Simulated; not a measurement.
# The pair CHN···CHF₃: a pair, distance and angle

A grid of calculations on the pair CHN···CHF₃, to see where the energy is lowest and how it rises around there.

Computed with an electronic-structure code. Level: RKS PBE0-D4/def2-SVPD.

**1. The system as given**

8 atoms, charge 0, spin multiplicity 1.

Atoms are counted from 1 here; the program's logs count them from 0.

Bond lengths: C1–N2 1.164 Å, C1–H3 1.085 Å, F4–C5 1.355 Å, C5–F6 1.355 Å, C5–F7 1.355 Å, C5–H8 1.107 Å. Angles: N2–C1–H3 179.9°, F4–C5–F6 108.1°, F4–C5–F7 108.1°, F4–C5–H8 110.7°, F6–C5–F7 108.1°, F6–C5–H8 110.9°, F7–C5–H8 110.8°.

Coordinates:

```
C    -0.20311   -0.10368   -2.90139
N    -0.13539   -0.09633   -1.73956
H    -0.26587   -0.10963   -3.98491
F     1.19110    0.81548    1.97337
C     0.11470    0.05540    1.65889
F     0.26930   -1.15718    2.24305
F    -0.98541    0.64189    2.18918
H     0.01468   -0.04594    0.56128
```

This geometry comes from a loose relaxation at PBE in a small basis, which is not shown.

**2. Geometry optimisation**

Contents of input.yaml:

```yaml
crystal:
  periodic: [false, false, false]
  atoms:
    - { symbol: C, position_ang: [-0.20311, -0.103683, -2.901392] }
    - { symbol: "N", position_ang: [-0.135395, -0.096333, -1.739564] }
    - { symbol: H, position_ang: [-0.265866, -0.109635, -3.984907] }
    - { symbol: F, position_ang: [1.191099, 0.815484, 1.973369] }
    - { symbol: C, position_ang: [0.114697, 0.055401, 1.658891] }
    - { symbol: F, position_ang: [0.269304, -1.15718, 2.24305] }
    - { symbol: F, position_ang: [-0.985408, 0.64189, 2.189177] }
    - { symbol: H, position_ang: [0.014679, -0.045944, 0.561276] }
basis:
  gaussian: { orbitals: def2-SVPD }
hamiltonian:
  xc: pbe0
  dispersion: d4
output:
  forces: true
relax:
  f_tol: 0.003
  max_steps: 120
```

On the command line:

```
$ dft run input.yaml --threads 1 --pin off --max-ram 2560MiB --backend cpu --events-out ev --progress --plain --runs-dir out
```

Output, cut to the lines that bear on the results:

```text
Warning: RAYON_NUM_THREADS=1 ignored (pool sized by the plan → 1); use --threads N
[...]
Functional definition: PBE0
[...]
1196 factors; their error is unknown
[...]
mean field -11726.08118856 eV, -430.9255354562 hartree, gradient 1.2e-5 eV, S^2 0.000000; 0 other end points of the search recorded, 0 dependent functions left out
[...]
reference -11726.08122453 eV, -430.9255367781 hartree; 24, 24 occupied and 121, 121 virtual orbitals, 1196 factors
relax step   1: F+E_penalty+E_count = -11726.15397181 eV  Δ(F+E_penalty+E_count) = +0.000e0 eV  max|allowed force component| = 1.596e0 eV/Å  Δτ_max = 0.0000 Å  (27 SCF iters, accepted)
[...]
relax step   3: F+E_penalty+E_count = -11726.19427922 eV  Δ(F+E_penalty+E_count) = -4.646e-3 eV  max|allowed force component| = 2.480e-2 eV/Å  Δτ_max = 0.0211 Å  (32 SCF iters, accepted)
[...]
relax step   5: F+E_penalty+E_count = -11726.19432874 eV  Δ(F+E_penalty+E_count) = -2.321e-5 eV  max|allowed force component| = 2.157e-3 eV/Å  Δτ_max = 0.0045 Å  (33 SCF iters, accepted)
[...]
relax step   7: F+E_penalty+E_count = -11726.19441374 eV  Δ(F+E_penalty+E_count) = -4.865e-5 eV  max|allowed force component| = 2.210e-2 eV/Å  Δτ_max = 0.0291 Å  (31 SCF iters, accepted)
[...]
relax step   9: F+E_penalty+E_count = -11726.19445561 eV  Δ(F+E_penalty+E_count) = -1.979e-5 eV  max|allowed force component| = 3.909e-3 eV/Å  Δτ_max = 0.0126 Å  (31 SCF iters, accepted)
[...]
relax step  10: F+E_penalty+E_count = -11726.19445741 eV  Δ(F+E_penalty+E_count) = -1.802e-6 eV  max|allowed force component| = 1.479e-3 eV/Å  Δτ_max = 0.0054 Å  (32 SCF iters, accepted)
1196 factors; their error is unknown
[...]
mean field -11726.12148940 eV, -430.9270164848 hartree, gradient 8.7e-6 eV, S^2 0.000000; 1 other end points of the search recorded, 0 dependent functions left out
[...]
reference -11726.12152528 eV, -430.9270178033 hartree; 24, 24 occupied and 121, 121 virtual orbitals, 1196 factors
Total energy: -11726.19449329 eV, -430.9296993283 hartree
Atom 0 at    -0.206499    -0.114030    -2.891967 Å, force     0.000121     0.000454    -0.000692 eV/Å
Atom 1 at    -0.124204    -0.069293    -1.744683 Å, force    -0.000058    -0.000230     0.000400 eV/Å
Atom 2 at    -0.283528    -0.155760    -3.966551 Å, force    -0.000070    -0.000253     0.000192 eV/Å
Atom 3 at     1.174714     0.793510     2.027018 Å, force    -0.000167    -0.000349    -0.000025 eV/Å
Atom 4 at     0.118274     0.065224     1.656349 Å, force     0.001479    -0.000771    -0.000003 eV/Å
Atom 5 at     0.255848    -1.159520     2.171083 Å, force     0.000089     0.000480    -0.000133 eV/Å
Atom 6 at    -0.975464     0.618908     2.186338 Å, force    -0.001041     0.000438     0.000125 eV/Å
Atom 7 at     0.040859     0.020961     0.562312 Å, force    -0.000354     0.000231     0.000136 eV/Å
Dipole moment:    -0.079665    -0.043977    -1.115207 e Å
```

Run time: 33 s. Hardware: 1 thread of Intel Xeon 6975P-C (Granite Rapids), shared host; peak memory 0.31 GiB.

The steps of the relaxation:

```tsv
step	energy from step 1 (eV)	largest force component (eV/Å)
1	0.0000	1.5958
2	-0.0357	0.3358
3	-0.0403	0.0248
4	-0.0403	0.0135
5	-0.0404	0.0022
6	-0.0404	0.0047
7	-0.0404	0.0221
8	-0.0405	0.0141
9	-0.0405	0.0039
10	-0.0405	0.0015
```

Bond lengths before and after, largest changes first:

```tsv
bond	before (Å)	after (Å)	change (Å)
C5–F7	1.355	1.336	-0.019
C5–F6	1.355	1.336	-0.019
F4–C5	1.355	1.336	-0.019
C1–N2	1.164	1.151	-0.013
C5–H8	1.107	1.098	-0.009
C1–H3	1.085	1.078	-0.007
```

**3. The part CHF₃ alone**

Contents of input.yaml:

```yaml
crystal:
  periodic: [false, false, false]
  atoms:
    - { symbol: F, position_ang: [1.174714, 0.79351, 2.027018] }
    - { symbol: C, position_ang: [0.118274, 0.065224, 1.656349] }
    - { symbol: F, position_ang: [0.255848, -1.15952, 2.171083] }
    - { symbol: F, position_ang: [-0.975464, 0.618908, 2.186338] }
    - { symbol: H, position_ang: [0.040859, 0.020961, 0.562312] }
basis:
  gaussian: { orbitals: def2-SVPD }
hamiltonian:
  xc: pbe0
  dispersion: d4
output:
  forces: true
```

On the command line:

```
$ dft run input.yaml --threads 1 --pin off --max-ram 2560MiB --backend cpu --events-out ev --progress --plain --runs-dir out
```

Output, cut to the lines that bear on the results:

```text
Warning: RAYON_NUM_THREADS=1 ignored (pool sized by the plan → 1); use --threads N
[...]
[... 1 set-up line as earlier in the session ...]
[...]
788 factors; their error is unknown
[...]
mean field -9188.72214258 eV, -337.6793104002 hartree, gradient 1.3e-5 eV, S^2 0.000000; 0 other end points of the search recorded, 0 dependent functions left out
[...]
reference -9188.72217209 eV, -337.6793114846 hartree; 17, 17 occupied and 80, 80 virtual orbitals, 788 factors
Total energy: -9188.76044843 eV, -337.6807181141 hartree
Atom 0 at     1.174714     0.793510     2.027018 Å, force    -0.104843    -0.071653    -0.137716 eV/Å
Atom 1 at     0.118274     0.065224     1.656349 Å, force     0.035452     0.018746     0.481237 eV/Å
Atom 2 at     0.255848    -1.159520     2.171083 Å, force    -0.019941     0.109302    -0.151222 eV/Å
Atom 3 at    -0.975464     0.618908     2.186338 Å, force     0.092412    -0.054771    -0.152142 eV/Å
Atom 4 at     0.040859     0.020961     0.562312 Å, force    -0.003079    -0.001624    -0.040156 eV/Å
Dipole moment:    -0.024478    -0.013929    -0.345006 e Å
```

Wall time 1.1 s (1 thread of Intel Xeon 6975P-C (Granite Rapids), shared host); peak memory 0.16 GiB.

**4. The part CHN alone**

Contents of input.yaml:

```yaml
crystal:
  periodic: [false, false, false]
  atoms:
    - { symbol: C, position_ang: [-0.206499, -0.11403, -2.891967] }
    - { symbol: "N", position_ang: [-0.124204, -0.069293, -1.744683] }
    - { symbol: H, position_ang: [-0.283528, -0.15576, -3.966551] }
basis:
  gaussian: { orbitals: def2-SVPD }
hamiltonian:
  xc: pbe0
  dispersion: d4
output:
  forces: true
```

On the command line:

```
$ dft run input.yaml --threads 1 --pin off --max-ram 2560MiB --backend cpu --events-out ev --progress --plain --runs-dir out
```

Output, cut to the lines that bear on the results:

```text
Warning: RAYON_NUM_THREADS=1 ignored (pool sized by the plan → 1); use --threads N
[...]
[... 1 set-up line as earlier in the session ...]
[...]
408 factors; their error is unknown
[...]
mean field -2537.22436498 eV, -93.2412756206 hartree, gradient 1.2e-5 eV, S^2 0.000000; 0 other end points of the search recorded, 0 dependent functions left out
[...]
reference -2537.22438191 eV, -93.2412762426 hartree; 7, 7 occupied and 41, 41 virtual orbitals, 408 factors
Total energy: -2537.23939571 eV, -93.2418279896 hartree
Atom 0 at    -0.206499    -0.114030    -2.891967 Å, force    -0.014123    -0.007251    -0.199004 eV/Å
Atom 1 at    -0.124204    -0.069293    -1.744683 Å, force     0.013945     0.007375     0.195426 eV/Å
Atom 2 at    -0.283528    -0.155760    -3.966551 Å, force     0.000178    -0.000123     0.003578 eV/Å
Dipole moment:    -0.045362    -0.024624    -0.632578 e Å
```

Wall time 0.24 s (1 thread of Intel Xeon 6975P-C (Granite Rapids), shared host); peak memory 0.092 GiB.

**5. Plan of the scan**

First coordinate, distance H8···N2: 13 values from 1.944 to 4.544 Å. Second coordinate, turn of C1, N2, H3 about H8: 13 values from −60 to 60 °.

Nothing else is relaxed (both partners rigid). Energies count from the two partners far apart, frozen as in the relaxed pair, each in its own basis (no counterpoise correction). Points are written as (first, second).

Of the runs on the grid, 3 are shown in the steps below; the others differ only in the two coordinates.

**6. Point (2.708 Å, −30°)**

Contents of input.yaml:

```yaml
crystal:
  periodic: [false, false, false]
  atoms:
    - { symbol: C, position_ang: [0.435073, 1.709914, -2.885106] }
    - { symbol: "N", position_ang: [0.317632, 1.206031, -1.856834] }
    - { symbol: H, position_ang: [0.54512, 2.182015, -3.848131] }
    - { symbol: F, position_ang: [1.174714, 0.79351, 2.027018] }
    - { symbol: C, position_ang: [0.118274, 0.065224, 1.656349] }
    - { symbol: F, position_ang: [0.255848, -1.15952, 2.171083] }
    - { symbol: F, position_ang: [-0.975464, 0.618908, 2.186338] }
    - { symbol: H, position_ang: [0.040859, 0.020961, 0.562312] }
basis:
  gaussian: { orbitals: def2-SVPD }
hamiltonian:
  xc: pbe0
  dispersion: d4
output:
  forces: true
```

On the command line:

```
$ dft run input.yaml --threads 1 --pin off --max-ram 2560MiB --backend cpu --events-out ev --progress --plain --runs-dir out
```

Output, cut to the lines that bear on the results:

```text
Warning: RAYON_NUM_THREADS=1 ignored (pool sized by the plan → 1); use --threads N
[...]
[... 1 set-up line as earlier in the session ...]
[...]
1196 factors; their error is unknown
[...]
mean field -11726.09618538 eV, -430.9260865793 hartree, gradient 1.1e-5 eV, S^2 0.000000; 0 other end points of the search recorded, 0 dependent functions left out
[...]
reference -11726.09622160 eV, -430.9260879102 hartree; 24, 24 occupied and 121, 121 virtual orbitals, 1196 factors
Total energy: -11726.16525736 eV, -430.9286249278 hartree
Atom 0 at     0.435073     1.709914    -2.885106 Å, force     0.003810     0.016307    -0.026964 eV/Å
Atom 1 at     0.317632     1.206031    -1.856834 Å, force    -0.019581    -0.067504     0.107196 eV/Å
Atom 2 at     0.545120     2.182015    -3.848131 Å, force     0.000932     0.000817     0.005222 eV/Å
Atom 3 at     1.174714     0.793510     2.027018 Å, force    -0.071177    -0.050602    -0.067362 eV/Å
Atom 4 at     0.118274     0.065224     1.656349 Å, force     0.028758     0.033889     0.129953 eV/Å
Atom 5 at     0.255848    -1.159520     2.171083 Å, force    -0.008187     0.019833    -0.037607 eV/Å
Atom 6 at    -0.975464     0.618908     2.186338 Å, force     0.039025    -0.026429    -0.059300 eV/Å
Atom 7 at     0.040859     0.020961     0.562312 Å, force     0.026419     0.073688    -0.051139 eV/Å
Dipole moment:     0.047214     0.297275    -0.999124 e Å
```

Run time: 2.9 s. Hardware: 1 thread of Intel Xeon 6975P-C (Granite Rapids), shared host; peak memory 0.29 GiB.

On the map this point reads −3.81 kcal/mol.

**7. Point (2.318 Å, 0°)**

Edit input.yaml of step 6 so:

```diff
@@ -3,5 +3,5 @@
   atoms:
-    - { symbol: C, position_ang: [0.435073, 1.709914, -2.885106] }
-    - { symbol: "N", position_ang: [0.317632, 1.206031, -1.856834] }
-    - { symbol: H, position_ang: [0.54512, 2.182015, -3.848131] }
+    - { symbol: C, position_ang: [-0.206738, -0.11416, -2.895302] }
+    - { symbol: "N", position_ang: [-0.124443, -0.069423, -1.748019] }
+    - { symbol: H, position_ang: [-0.283767, -0.155891, -3.969886] }
     - { symbol: F, position_ang: [1.174714, 0.79351, 2.027018] }
```

On the command line:

```
$ dft run input.yaml --threads 1 --pin off --max-ram 2560MiB --backend cpu --events-out ev --progress --plain --runs-dir out
```

Output, cut to the lines that bear on the results:

```text
Warning: RAYON_NUM_THREADS=1 ignored (pool sized by the plan → 1); use --threads N
[...]
[... 1 set-up line as earlier in the session ...]
[...]
1196 factors; their error is unknown
[...]
mean field -11726.12154296 eV, -430.9270184532 hartree, gradient 1.1e-5 eV, S^2 0.000000; 0 other end points of the search recorded, 0 dependent functions left out
[...]
reference -11726.12157885 eV, -430.9270197722 hartree; 24, 24 occupied and 121, 121 virtual orbitals, 1196 factors
Total energy: -11726.19449123 eV, -430.9296992527 hartree
Atom 0 at    -0.206738    -0.114160    -2.895302 Å, force     0.000106     0.000445    -0.000883 eV/Å
Atom 1 at    -0.124443    -0.069423    -1.748019 Å, force     0.000085    -0.000154     0.002405 eV/Å
Atom 2 at    -0.283767    -0.155891    -3.969886 Å, force    -0.000069    -0.000252     0.000177 eV/Å
Atom 3 at     1.174714     0.793510     2.027018 Å, force    -0.000660    -0.000681    -0.000578 eV/Å
Atom 4 at     0.118274     0.065224     1.656349 Å, force     0.001529    -0.000754     0.001200 eV/Å
Atom 5 at     0.255848    -1.159520     2.171083 Å, force    -0.000010     0.001056    -0.000783 eV/Å
Atom 6 at    -0.975464     0.618908     2.186338 Å, force    -0.000545     0.000157    -0.000514 eV/Å
Atom 7 at     0.040859     0.020961     0.562312 Å, force    -0.000436     0.000184    -0.001025 eV/Å
Dipole moment:    -0.079632    -0.043958    -1.114742 e Å
```

It took 3.1 s on 1 thread of Intel Xeon 6975P-C (Granite Rapids), shared host; peak memory 0.3 GiB.

Energy on the map's scale: −4.49 kcal/mol.

**8. Grid point (2.318 Å, 30°)**

Edit input.yaml of step 7 so:

```diff
@@ -3,5 +3,5 @@
   atoms:
-    - { symbol: C, position_ang: [-0.206738, -0.11416, -2.895302] }
-    - { symbol: "N", position_ang: [-0.124443, -0.069423, -1.748019] }
-    - { symbol: H, position_ang: [-0.283767, -0.155891, -3.969886] }
+    - { symbol: C, position_ang: [-0.742407, -1.731336, -2.32743] }
+    - { symbol: "N", position_ang: [-0.482365, -1.149989, -1.368552] }
+    - { symbol: H, position_ang: [-0.985932, -2.275695, -3.225636] }
     - { symbol: F, position_ang: [1.174714, 0.79351, 2.027018] }
```

On the command line:

```
$ dft run input.yaml --threads 1 --pin off --max-ram 2560MiB --backend cpu --events-out ev --progress --plain --runs-dir out
```

Output, cut to the lines that bear on the results:

```text
Warning: RAYON_NUM_THREADS=1 ignored (pool sized by the plan → 1); use --threads N
[...]
[... 1 set-up line as earlier in the session ...]
[...]
1196 factors; their error is unknown
[...]
mean field -11726.11028443 eV, -430.9266047099 hartree, gradient 2.0e-5 eV, S^2 0.000000; 0 other end points of the search recorded, 0 dependent functions left out
[...]
reference -11726.11031975 eV, -430.9266060077 hartree; 24, 24 occupied and 121, 121 virtual orbitals, 1196 factors
Total energy: -11726.18561275 eV, -430.9293729745 hartree
Atom 0 at    -0.742407    -1.731336    -2.327430 Å, force    -0.001758    -0.005325    -0.005569 eV/Å
Atom 1 at    -0.482365    -1.149989    -1.368552 Å, force    -0.000749     0.012563    -0.030717 eV/Å
Atom 2 at    -0.985932    -2.275695    -3.225636 Å, force    -0.000972    -0.004058     0.001969 eV/Å
Atom 3 at     1.174714     0.793510     2.027018 Å, force     0.023451     0.015841     0.025562 eV/Å
Atom 4 at     0.118274     0.065224     1.656349 Å, force     0.015335     0.013455     0.008462 eV/Å
Atom 5 at     0.255848    -1.159520     2.171083 Å, force    -0.008848     0.046019    -0.046445 eV/Å
Atom 6 at    -0.975464     0.618908     2.186338 Å, force    -0.005842    -0.001256     0.000446 eV/Å
Atom 7 at     0.040859     0.020961     0.562312 Å, force    -0.020616    -0.077237     0.046292 eV/Å
Dipole moment:    -0.193654    -0.389345    -0.991801 e Å
```

It took 3 s on 1 thread of Intel Xeon 6975P-C (Granite Rapids), shared host; peak memory 0.3 GiB.

That is −4.28 kcal/mol from the zero.

**9. The map**

169 points were computed. Energies in kcal/mol, from the two partners far apart, frozen as in the relaxed pair, each in its own basis (no counterpoise correction):

| turn of C1, N2, H3 about H8 (°) ↓, distance H8···N2 (Å) → | 1.944 | 2.024 | 2.156 | 2.318 | 2.503 | 2.708 | 2.930 | 3.167 | 3.418 | 3.682 | 3.959 | 4.246 | 4.544 |
| --- | --- | --- | --- | --- | --- | --- | --- | --- | --- | --- | --- | --- | --- |
| 60 | 1.40 | −0.35 | −2.19 | −3.29 | −3.66 | −3.53 | −3.12 | −2.60 | −2.10 | −1.66 | −1.29 | −1.01 | −0.78 |
| 50 | −0.46 | −1.79 | −3.14 | −3.85 | −3.96 | −3.67 | −3.18 | −2.62 | −2.11 | −1.67 | −1.31 | −1.03 | −0.81 |
| 40 | −1.48 | −2.57 | −3.62 | −4.11 | −4.10 | −3.74 | −3.21 | −2.65 | −2.13 | −1.69 | −1.33 | −1.05 | −0.84 |
| 30 | −2.13 | −3.05 | −3.92 | −4.28 | −4.19 | −3.80 | −3.26 | −2.69 | −2.16 | −1.72 | −1.36 | −1.08 | −0.87 |
| 20 | −2.55 | −3.37 | −4.13 | −4.40 | −4.27 | −3.86 | −3.32 | −2.74 | −2.21 | −1.75 | −1.39 | −1.11 | −0.89 |
| 10 | −2.80 | −3.56 | −4.25 | −4.47 | −4.31 | −3.91 | −3.37 | −2.79 | −2.25 | −1.79 | −1.41 | −1.13 | −0.91 |
| 0 | −2.88 | −3.63 | −4.28 | −4.49 | −4.32 | −3.92 | −3.40 | −2.82 | −2.27 | −1.80 | −1.42 | −1.13 | −0.91 |
| −10 | −2.80 | −3.56 | −4.24 | −4.47 | −4.31 | −3.91 | −3.37 | −2.79 | −2.25 | −1.79 | −1.41 | −1.13 | −0.91 |
| −20 | −2.55 | −3.37 | −4.13 | −4.41 | −4.27 | −3.87 | −3.32 | −2.74 | −2.21 | −1.75 | −1.39 | −1.11 | −0.89 |
| −30 | −2.13 | −3.05 | −3.93 | −4.29 | −4.21 | −3.81 | −3.27 | −2.69 | −2.16 | −1.72 | −1.36 | −1.08 | −0.87 |
| −40 | −1.50 | −2.59 | −3.64 | −4.13 | −4.12 | −3.76 | −3.23 | −2.66 | −2.14 | −1.69 | −1.33 | −1.05 | −0.84 |
| −50 | −0.56 | −1.88 | −3.21 | −3.90 | −4.01 | −3.72 | −3.22 | −2.66 | −2.13 | −1.68 | −1.32 | −1.03 | −0.81 |
| −60 | 1.02 | −0.68 | −2.45 | −3.48 | −3.80 | −3.63 | −3.20 | −2.67 | −2.14 | −1.69 | −1.31 | −1.02 | −0.79 |

The largest force on an atom (eV/Å) at each point:

```csv
"turn of C1, N2, H3 about H8 (°) ↓, distance H8···N2 (Å) →",1.944,2.024,2.156,2.318,2.503,2.708,2.930,3.167,3.418,3.682,3.959,4.246,4.544
60,1.10,0.79,0.44,0.18,0.19,0.23,0.28,0.31,0.34,0.37,0.39,0.40,0.42
50,0.83,0.58,0.30,0.13,0.15,0.18,0.23,0.28,0.32,0.35,0.37,0.39,0.40
40,0.68,0.47,0.22,0.11,0.12,0.15,0.21,0.26,0.30,0.33,0.36,0.38,0.39
30,0.60,0.40,0.18,0.09,0.09,0.14,0.19,0.24,0.28,0.32,0.35,0.37,0.39
20,0.54,0.36,0.15,0.06,0.08,0.13,0.19,0.23,0.28,0.31,0.34,0.36,0.38
10,0.51,0.33,0.14,0.03,0.08,0.13,0.18,0.23,0.27,0.31,0.33,0.36,0.38
0,0.50,0.33,0.13,0.00,0.08,0.12,0.18,0.23,0.27,0.30,0.33,0.36,0.38
−10,0.51,0.33,0.14,0.03,0.08,0.13,0.18,0.23,0.27,0.31,0.33,0.36,0.38
−20,0.54,0.36,0.15,0.06,0.08,0.13,0.19,0.23,0.28,0.31,0.34,0.36,0.38
−30,0.59,0.40,0.18,0.09,0.09,0.14,0.19,0.24,0.28,0.32,0.35,0.37,0.39
−40,0.68,0.47,0.22,0.11,0.11,0.15,0.21,0.26,0.30,0.33,0.35,0.38,0.39
−50,0.82,0.57,0.29,0.13,0.13,0.17,0.23,0.27,0.31,0.34,0.37,0.39,0.40
−60,1.05,0.76,0.41,0.15,0.16,0.21,0.26,0.30,0.34,0.36,0.38,0.40,0.41
```

**10. Results**

| quantity | value |
| --- | --- |
| lowest point | (2.318 Å, 0°), −4.49 kcal/mol |
| highest computed point | (1.944 Å, 60°), 5.88 kcal/mol above the lowest |
| largest force on an atom (eV/Å) | 0.00 at (2.318 Å, 0°) to 1.10 at (1.944 Å, 60°); 0.00 at the lowest point |
| time for the whole task | 9.6 min on 1 thread, shared host |

The lowest computed point is at (2.318 Å, 0°), −4.49 kcal/mol from the two partners far apart, frozen as in the relaxed pair, each in its own basis (no counterpoise correction). It is the only kind of minimum in the scanned range. The highest computed point, (1.944 Å, 60°), lies 5.88 kcal/mol above the lowest. Round the minimum the two coordinates are nearly uncoupled. Without a counterpoise correction the wells come out somewhat too deep.
